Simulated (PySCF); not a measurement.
chloromethane (CH3Cl), SMILES CCl. Heavy atoms are numbered as in [CH3:1][Cl:2]. Hydrogens are named by the atom that carries them.

Geometry: B3LYP-D3(BJ)/def2-TZVP.

Calculation: M06-2X/def2-TZVPD (PySCF).

Mulliken values depend strongly on the basis, most of all with diffuse functions as here. ESP charges are fitted to the potential on shells at 1.4 to 2.0 van der Waals radii. Atomic charges (e), one atom of each kind:

| atom | meta-Löwdin | ESP fit | Mulliken | IAO |
|---|---|---|---|---|
| C1 (CH3) | -0.29 | -0.48 | -0.45 | -0.40 |
| Cl2 | -0.12 | -0.12 | -0.23 | -0.11 |
| H on C1 | 0.14 | 0.20 | 0.23 | 0.17 |
